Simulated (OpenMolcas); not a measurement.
# A workflow on triplet AlH, part 2 of 2

OpenMolcas 26.06. Earlier steps stand in the parts before.

### 5 A single-point energy at SC-NEVPT2(2,2)/3-21G (run 4)

Contents of step4.input:

```
&GATEWAY
 BasLib=$CurrDir
 BasisSet
 Al.3-21G....
 Al1 0.000000 0.000000 -0.025640 angstrom
 End of Basis
 BasisSet
 H.3-21G....
 H2 0.000000 0.000000 1.639110 angstrom
 End of Basis

&SEWARD

&RASSCF
 FileOrb=$CurrDir/step2.RasOrb
 Spin=3
 Nactel=2 0 0
 Inactive=6
 Ras2=2
 OrbListing=Nothing

&CASPT2
 SC-NEVPT2
 Frozen=5
```

The basis set 3-21G is read from a file made from the Basis Set Exchange's data (not shown).

Run with:

```
$ export MOLCAS_MEM=1860
$ pymolcas step4.input > step4.log
```

Output:

```text
--- Start Module: gateway ---

                                              &GATEWAY

                       available to each process: 1.9 GB of memory, 1 thread

 Basis Set     1 Label: AL.3-21G....
 Basis set is read from library:.
 basistype.tbl is not found

 Basis Set     2 Label: H.3-21G....
 Basis set is read from library:.
 basistype.tbl is not found

++    Symmetry information:
      ---------------------

                    Character Table for C1

                             E
                    a        1  x, y, xy, Rz, z, xz, Ry, yz, Rx, I
--

++    Basis set information:
      ----------------------

      Basis set label: AL.3-21G.........

      Electronic valence basis set:
      ------------------
      Associated Effective Charge  13.000000 au
      Associated Actual Charge     13.000000 au
      Nuclear Model: Point charge

      Shell  nPrim  nBasis  Cartesian Spherical Contaminant
         s       9       4        X
         p       6       3        X

      Basis set label: H.3-21G.........

      Electronic valence basis set:
      ------------------
      Associated Effective Charge   1.000000 au
      Associated Actual Charge      1.000000 au
      Nuclear Model: Point charge

      Shell  nPrim  nBasis  Cartesian Spherical Contaminant
         s       3       2        X
--

++    Molecular structure info:
      -------------------------

                    ************************************************
                    **** Cartesian Coordinates / bohr, angstrom ****
                    ************************************************

     Center  Label                x              y              z                     x              y              z
        1      AL1              0.000000       0.000000      -0.048453              0.000000       0.000000      -0.025640
        2      H2               0.000000       0.000000       3.097469              0.000000       0.000000       1.639110
--

            Nuclear Potential Energy              4.13233443 au

--- Stop Module: gateway /rc=_RC_ALL_IS_WELL_ ---

--- Start Module: seward ---

                                              &SEWARD

                       available to each process: 1.9 GB of memory, 1 thread

               SEWARD will generate:
                  Multipole Moment integrals up to order  2
                  Kinetic Energy integrals
                  Nuclear Attraction integrals (point charge)
                  One-Electron Hamiltonian integrals
                  Velocity integrals
                  Orbital angular momentum around (  0.0000   0.0000   0.0648 )
                  Velocity quadrupole around (  0.0000   0.0000   0.0648 )
                  Two-Electron Repulsion integrals

                   Integrals are discarded if absolute value <: 1.00E-14
                   Integral cutoff threshold is set to       <: 1.00E-16

            Nuclear Potential Energy              4.13233443 au

      Basis set specifications :
      Symmetry species         a
      Basis functions           15

--- Stop Module: seward /rc=_RC_ALL_IS_WELL_ ---

--- Start Module: rasscf ---

                                              &RASSCF

                       available to each process: 1.9 GB of memory, 1 thread

      Header of the ONEINT file:
      --------------------------

      OrdInt status: non-squared

      Cartesian coordinates in angstrom:
      -----------------------------------------------------
      No.  Label        X            Y            Z
      -----------------------------------------------------
       1   AL1        0.00000000   0.00000000  -0.02564000
       2   H2         0.00000000   0.00000000   1.63911000
      -----------------------------------------------------
      Nuclear repulsion energy =    4.13233443

++    Wave function specifications:
      -----------------------------

      Number of closed shell electrons          12
      Number of electrons in active shells       2
      Max number of holes in RAS1 space          0
      Max nr of electrons in RAS3 space          0
      Number of inactive orbitals                6
      Number of active orbitals                  2
      Number of secondary orbitals               7
      Spin quantum number                      1.0
      State symmetry                             1
--

++    Orbital specifications:
      -----------------------

      Symmetry species                           1
                                                 a
      Frozen orbitals                            0
      Inactive orbitals                          6
      Active orbitals                            2
      RAS1 orbitals                              0
      RAS2 orbitals                              2
      RAS3 orbitals                              0
      Secondary orbitals                         7
      Deleted orbitals                           0
      Number of basis functions                 15
--

++    CI expansion specifications:
      ----------------------------

      Number of CSFs                             1
      Number of determinants                     1
      Number of root(s) required                 1
      Root chosen for geometry opt.              1
      CI root used                               1

      highest root included in the CI            1
      max. size of the explicit Hamiltonian      1
--

++    Optimization specifications:
      ----------------------------

      RASSCF algorithm: Conventional
      Maximum number of macro iterations       200
      Maximum number of SX iterations          100
      Threshold for RASSCF energy            1.000E-08
      Threshold for max MO rotation          1.000E-01
      Threshold for max BLB element          1.000E-04
      Level shift parameter                  5.000E-01
      Make Quasi-Newton update
--

      The MO-coefficients are taken from the file:
      step2.RasOrb
      Title: RASSCF average (pseudo-natural) orbitals

      Total molecular charge    0.00

      ************************************************************************************************************************
      *                                            Wave function control section                                             *
      ************************************************************************************************************************

                                         RASSCF iterations: Energy and convergence statistics
                                         ----------------------------------------------------

          iter iter root      energy       change     param      element    value   shift minimum  type update hh:mm:ss
 Nr of preliminary CI iterations:   1
        1   1    2    1  -241.07974367    0.00E+00   4.85E-07    7  15 1  4.48E-07   0.40   0.00    SX    NO    0:00:00
        2   1    2    1  -241.07974367   -1.59E-12   2.96E-07    8  12 1  2.47E-07   0.40   0.00    SX    NO    0:00:00
        3   1    2    1  -241.07974367    2.27E-13   1.81E-07    8  12 1  1.51E-07   0.40   0.00    SX    NO    0:00:00
        4   1    2    1  -241.07974367   -2.84E-14  -1.11E-07    8  12 1  9.24E-08   0.40   0.00    SX    NO    0:00:00
      Convergence after  4 iterations
        5   1    2    1  -241.07974367   -8.53E-14  -1.11E-07    8  12 1  5.68E-08   0.40   0.00    SX    NO    0:00:00

      ************************************************************************************************************************
                                                      Wave function printout:
                       occupation of active orbitals, and spin coupling of open shells (u,d: Spin up or down)
      ************************************************************************************************************************

      Note: transformation to natural orbitals
      has been made, which may change the order of the CSFs.

      printout of CI-coefficients larger than  0.05 for root  1
      energy=    -241.079744
      conf/sym  11     Coeff  Weight
             1  uu   1.00000 1.00000

      Natural orbitals and occupation numbers for root  1
      sym 1:   1.000000   1.000000

      ************************************************************************************************************************
      *                                                    Final results                                                     *
      ************************************************************************************************************************

++    Final optimization conditions:
      ------------------------------

      Average CI energy                            -241.07974367
      RASSCF energy for state  1                   -241.07974367
      Super-CI energy                                -0.00000000
      RASSCF energy change                           -0.00000000
      Max change in MO coefficients              -1.023E-07
      Max non-diagonal density matrix element    -1.110E-07
      Maximum BLB matrix element                  5.678E-08
      (orbital pair   8,  12 in symmetry   1)
      Norm of electronic gradient            7.425E-08
--

      Final state energy(ies):
      ------------------------

::    RASSCF root number  1 Total energy:   -241.07974367
      Von Neumann Entropy (Root   1) =  1.00000

      Mulliken population analysis for root number:  1
      -----------------------------------------------

++    Molecular charges:
      ------------------

      Mulliken charges per centre
      ---------------------------

                AL1     H2
      Total   12.8342  1.1658

      N-E      0.1658 -0.1658

      Total electronic charge=   14.000000

      Total            charge=   -0.000000
--

      Expectation values of various properties for root number:  1
      -----------------------------------------------------------

++    Molecular properties:
      ---------------------

      Charge (e):
                      =   -0.0000
      Dipole Moment (debye):
      Origin of the operator (angstrom)=    0.0000    0.0000    0.0343
                   X=  8.4132E-09               Y=  8.7599E-09               Z= -1.1465E+00           Total=  1.1465E+00
      Quadrupole Moment (debye*angstrom):
      Origin of the operator (angstrom)=    0.0000    0.0000    0.0343
                  XX= -1.5447E+01              XY=  3.3345E+00              XZ= -1.5884E-08              YY= -1.5355E+01
                  YZ= -1.6162E-08              ZZ= -1.7094E+01
      In traceless form (debye*angstrom)
                  XX=  7.7764E-01              XY=  5.0017E+00              XZ= -2.3826E-08              YY=  9.1579E-01
                  YZ= -2.4243E-08              ZZ= -1.6934E+00
--

      Mulliken spin population analysis for root number:  1
      ---------------------------------------------------

++    Molecular charges:
      ------------------

      Mulliken spin population per centre
      ---------------------------

                AL1     H2
      Total    1.8949  0.1051

      Total electronic spin=    2.000000
--

      Average orbitals are written to the RASORB file
      Natural orbitals for root   1 are written to the RASORB.1 file
      Spin density orbitals for root   1 are written to the SPDORB.1 file

--- Stop Module: rasscf /rc=_RC_ALL_IS_WELL_ ---

--- Start Module: caspt2 ---

                                              &CASPT2

                       available to each process: 1.9 GB of memory, 1 thread

 ###############################################################################
 ###    WARNING: User changed nr of frozen orbitals.                         ###
 ###############################################################################

++    Wave function specifications:
      -----------------------------

      Number of closed shell electrons           2
      Number of electrons in active shells       2
      Max number of holes in RAS1 space          0
      Max number of electrons in RAS3 space      0
      Number of inactive orbitals                1
      Number of active orbitals                  2
      Number of secondary orbitals               7
      Spin quantum number                      1.0
      State symmetry                             1
      Number of CSFs                             1
      Number of CASSCF root(s) available         1
      NEVPT2 state passed to geometry opt.       1
      A file JOBMIX will be created
      This is a high spin open shell RHF reference function
--

++    Orbital specifications:
      -----------------------

      Symmetry species                           1
                                                 a
      Frozen orbitals                            5
      Inactive orbitals                          1
      Active orbitals                            2
      Secondary orbitals                         7
      Deleted orbitals                           0
      Number of basis functions                 15
--

++    NEVPT2 specifications:
      ----------------------

      Type of calculation                        SS-NEVPT2
      Internal contraction for energies          partially and strongly contracted
                                                 (PC-NEVPT2 and SC-NEVPT2)
      Denominator threshold for SC-NEVPT2        1.00E-09
      Fock operator                              state-specific
      0th-order Hamiltonian                      DYALL
      IPEA shift                                 0.00
      Real shift                                 0.00
      Imaginary shift                            0.00
      The input orbitals will be transformed to quasi-canonical
--

--------------------------------------------------------------------------------
 Estimated memory requirements:
  POLY3 :                   250042
  RHS:                      250374
  SIGMA :                   250336
  PRPCTL:                        0
 Available workspace:    232492007

++ NEVPT2 computation for group   1

********************************************************************************
 Multi-State initialization phase begins for group   1
--------------------------------------------------------------------------------
********************************************************************************
 Compute H0 matrices for state    1
--------------------------------------------------------------------------------
--------------------------------------------------------------------------------
 H0 matrices have been computed.

********************************************************************************
  NEVPT2 EQUATION SOLUTION
--------------------------------------------------------------------------------
 ###############################################################################
 ###    Location: AixRd                                                      ###
 ###    File: LUCIEX                                                         ###
 ###    Premature abort while reading buffer from disk                       ###
 ###    End of file reached                                                  ###
 ###############################################################################

--- Stop Module: caspt2 /rc=-6 ---

.########################.
.# Non-zero return code #.
.########################.

    Timing: Wall=1.24 User=0.99 System=0.24
```

Wall time 1.4 s (1 thread of Arm Neoverse V2, shared host); peak memory 0.37 GiB.

The job broke off with an error.

### 6 A single-point energy at MRCI(2,2)/3-21G (run 5)

Contents of step5.input:

```
&GATEWAY
 BasLib = $CurrDir
 BasisSet
 Al.3-21G....
 Al1 0.000000 0.000000 -0.025640 angstrom
 End of Basis
 BasisSet
 H.3-21G....
 H2 0.000000 0.000000 1.639110 angstrom
 End of Basis

&SEWARD

&RASSCF
 FileOrb = $CurrDir/step2.RasOrb
 Spin = 3
 Nactel = 2 0 0
 Inactive = 6
 Ras2 = 2
 OrbListing = Nothing

&MOTRA
 LumOrb
 Frozen = 5

&GUGA
 Electrons = 4
 Spin = 3
 Inactive = 1
 Active = 2
 CIAll = 1

&MRCI
 SDCI
```

The basis set 3-21G is read from a file made from the Basis Set Exchange's data (not shown).

Run with:

```
$ export MOLCAS_MEM=1860
$ pymolcas step5.input > step5.log
```

Output (excerpt; [...] marks lines left out):

```text
--- Start Module: gateway ---
[...]
--- Stop Module: gateway /rc=_RC_ALL_IS_WELL_ ---
[...]
      Basis functions           15
[...]
      Number of active orbitals                  2
[...]
      Spin quantum number                      1.0
[...]
      Active orbitals                            2
[...]
      Number of CSFs                             1
[...]
      Number of root(s) required                 1
[...]
      Convergence after  4 iterations
[...]
      printout of CI-coefficients larger than  0.05 for root  1
      energy=    -241.079744
      conf/sym  11     Coeff  Weight
             1  uu   1.00000 1.00000
      Natural orbitals and occupation numbers for root  1
      sym 1:   1.000000   1.000000
      ************************************************************************************************************************
      *                                                    Final results                                                     *
[...]
::    RASSCF root number  1 Total energy:   -241.07974367
[...]
      Dipole Moment (debye):
      Origin of the operator (angstrom)=    0.0000    0.0000    0.0343
                   X=  8.4132E-09               Y=  8.7599E-09               Z= -1.1465E+00           Total=  1.1465E+00
      Quadrupole Moment (debye*angstrom):
[...]
      *** WARNING: Default frozen orbitals is overwritten by user input.
      *** Default values:   2
[...]
--- Start Module: guga ---
[...]
--- Stop Module: guga /rc=_RC_ALL_IS_WELL_ ---
--- Start Module: mrci ---
[...]
       (But an ACPF correction will be computed)
       USE THE DEFAULT ACPF G-VALUE GFAC=  0.50000000000000000
[...]
                      CI ENERGY:  -241.10966834
[...]
                ACPF CORRECTION:    -0.00063997
[...]
      Total electronic charge=   14.000000
      Total            charge=   -0.000000
[...]
     ACPF CORRECTION:     -0.00063997
[...]
  CI State   1     Total energy:   -241.10966834     QDav:     -0.00130791     QACPF:     -0.00063997
[...]
--- Stop Module: mrci /rc=_RC_ALL_IS_WELL_ ---
[...]
```

Run time: 1.5 s. Hardware: 1 thread of Arm Neoverse V2, shared host; peak memory 0.37 GiB.

### 7 What came out

The summary covers parts 1 to 2.

| quantity | value |
| --- | --- |
| run 1, UHF/3-21G: total energy | -241.08058 Eh |
| run 1, UHF/3-21G: dipole moment | 1.10 D |
| run 1, UHF/3-21G: HOMO energy (highest over α and β) | -6.35 eV |
| run 1, UHF/3-21G: LUMO energy (lowest over α and β) | 0.02 eV |
| run 1, UHF/3-21G: ⟨S²⟩ | 2.006 |
| run 2, CASSCF(2,2)/3-21G: total energy | -241.07974 Eh |
| run 2, CASSCF(2,2)/3-21G: dipole moment (CASSCF density) | 1.15 D |
| run 3, CASPT2(2,2)/3-21G: total energy | -241.09815 Eh |
| run 3, CASPT2(2,2)/3-21G: dipole moment (CASSCF density) | 1.15 D |
| run 5, MRCI(2,2)/3-21G: total energy | -241.10967 Eh |
| run 5, MRCI(2,2)/3-21G: dipole moment (CASSCF density) | 1.15 D |
| run 4, SC-NEVPT2(2,2)/3-21G | no result (crashed) |

**Reading.** 1 of the 5 runs did not end normally.
